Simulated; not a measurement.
Born–Oppenheimer molecular dynamics of AlH₄ (5 atoms, charge 0, multiplicity 2). It starts at the highest image of a converged band, a first-order saddle point between two minima.

Level of theory: UKS PBE0-D4/def2-TZVP.

```
ensemble                      : NVE (velocity Verlet)
time step                     : 0.5 fs
steps asked                   : 200
starting velocities drawn for : 300 K
seed                          : 2958
```

Frames 2.5 fs apart, positions in Å, forces in eV/Å.

Velocities at 30 fs (Å/ps):

```
Al -0.22 -1.25 -0.75
H -7.35 17.96 -5.01
H 1.25 9.90 5.66
H 3.16 10.21 -0.99
H 8.78 -4.63 20.49
```

```xyz
5
Properties=species:S:1:pos:R:3:forces:R:3 time_fs=30 energy_less_start_eV=0.053 T=165
Al -0.011 -0.009 -0.058 0.70 0.63 -0.02
H -0.176 0.245 1.506 0.03 -0.20 -0.02
H 1.525 0.047 -0.662 -0.77 -0.22 0.16
H -1.335 0.049 -0.917 0.04 -0.21 -0.19
H 0.249 -0.109 3.485 0.01 -0.01 0.07
5
Properties=species:S:1:pos:R:3:forces:R:3 time_fs=32.5 energy_less_start_eV=0.052 T=166
Al -0.010 -0.011 -0.060 0.48 0.76 0.09
H -0.193 0.283 1.493 0.03 -0.24 0.01
H 1.506 0.065 -0.644 -0.52 -0.27 0.06
H -1.327 0.068 -0.926 0.00 -0.25 -0.22
H 0.271 -0.120 3.538 0.01 -0.01 0.06
5
Properties=species:S:1:pos:R:3:forces:R:3 time_fs=35 energy_less_start_eV=0.044 T=187
Al -0.009 -0.012 -0.062 -0.18 0.79 0.23
H -0.209 0.308 1.481 0.02 -0.25 0.06
H 1.459 0.066 -0.623 0.12 -0.27 -0.18
H -1.317 0.072 -0.947 0.03 -0.27 -0.17
H 0.294 -0.133 3.595 0.01 -0.01 0.05
5
Properties=species:S:1:pos:R:3:forces:R:3 time_fs=37.5 energy_less_start_eV=0.053 T=165
Al -0.008 -0.011 -0.063 -0.86 0.75 0.32
H -0.224 0.318 1.473 0.01 -0.23 0.10
H 1.418 0.052 -0.613 0.75 -0.24 -0.38
H -1.306 0.060 -0.978 0.09 -0.27 -0.08
H 0.317 -0.145 3.655 0.01 -0.01 0.05
5
Properties=species:S:1:pos:R:3:forces:R:3 time_fs=40 energy_less_start_eV=0.026 T=233
Al -0.009 -0.008 -0.063 -0.83 0.64 0.17
H -0.238 0.313 1.471 0.01 -0.20 0.09
H 1.418 0.024 -0.624 0.70 -0.21 -0.31
H -1.290 0.032 -1.014 0.12 -0.23 0.01
H 0.341 -0.158 3.718 0.01 0.00 0.04
5
Properties=species:S:1:pos:R:3:forces:R:3 time_fs=42.5 energy_less_start_eV=-0.018 T=346
Al -0.012 -0.004 -0.063 -0.16 0.46 -0.16
H -0.251 0.297 1.473 0.01 -0.15 0.05
H 1.457 -0.016 -0.652 0.04 -0.16 0.01
H -1.266 -0.010 -1.050 0.10 -0.16 0.07
H 0.365 -0.171 3.783 0.01 0.00 0.03
5
Properties=species:S:1:pos:R:3:forces:R:3 time_fs=45 energy_less_start_eV=-0.019 T=349
Al -0.015 0.001 -0.064 0.49 0.21 -0.40
H -0.264 0.273 1.479 0.02 -0.08 -0.02
H 1.499 -0.066 -0.681 -0.54 -0.05 0.30
H -1.237 -0.061 -1.081 0.02 -0.08 0.09
H 0.390 -0.184 3.850 0.01 0.00 0.03
5
Properties=species:S:1:pos:R:3:forces:R:3 time_fs=47.5 energy_less_start_eV=-0.008 T=322
Al -0.017 0.007 -0.065 0.74 -0.07 -0.46
H -0.276 0.243 1.484 0.02 -0.01 -0.07
H 1.511 -0.119 -0.692 -0.70 0.07 0.42
H -1.207 -0.116 -1.107 -0.07 0.01 0.09
H 0.415 -0.198 3.919 0.00 0.00 0.02
5
Properties=species:S:1:pos:R:3:forces:R:3 time_fs=50 energy_less_start_eV=-0.016 T=341
Al -0.018 0.013 -0.068 0.54 -0.31 -0.36
H -0.286 0.213 1.484 0.01 0.07 -0.08
H 1.483 -0.168 -0.679 -0.41 0.15 0.33
H -1.180 -0.171 -1.128 -0.14 0.09 0.09
H 0.440 -0.211 3.989 0.00 0.00 0.02
5
Properties=species:S:1:pos:R:3:forces:R:3 time_fs=52.5 energy_less_start_eV=-0.008 T=321
Al -0.017 0.017 -0.071 -0.07 -0.47 -0.16
H -0.296 0.188 1.481 -0.02 0.14 -0.05
H 1.432 -0.207 -0.646 0.24 0.15 0.09
H -1.161 -0.221 -1.144 -0.16 0.17 0.11
H 0.466 -0.225 4.059 0.00 0.00 0.01
5
Properties=species:S:1:pos:R:3:forces:R:3 time_fs=55 energy_less_start_eV=0.031 T=220
Al -0.017 0.021 -0.074 -0.67 -0.55 0.02
H -0.307 0.170 1.474 -0.04 0.21 -0.01
H 1.396 -0.238 -0.609 0.86 0.10 -0.15
H -1.152 -0.259 -1.153 -0.14 0.24 0.13
H 0.492 -0.239 4.130 0.00 0.00 0.01
5
Properties=species:S:1:pos:R:3:forces:R:3 time_fs=57.5 energy_less_start_eV=0.037 T=204
Al -0.018 0.024 -0.078 -0.62 -0.66 0.01
H -0.321 0.165 1.467 -0.05 0.25 0.02
H 1.407 -0.263 -0.580 0.78 0.14 -0.15
H -1.151 -0.284 -1.154 -0.10 0.28 0.12
H 0.518 -0.253 4.202 0.00 0.00 0.00
```

Of the whole run (100 fs, mean temperature of the second half 288 K): The conserved energy stayed within 0.061 meV per atom of its start (net change 0.049 meV per atom), so the integration is sound. A run of 0.1 ps of so small a system gives no equilibrium averages.

The run took 2.2 min on 2 threads of Arm Neoverse V2, on a shared host, peak memory 0.1 GiB.
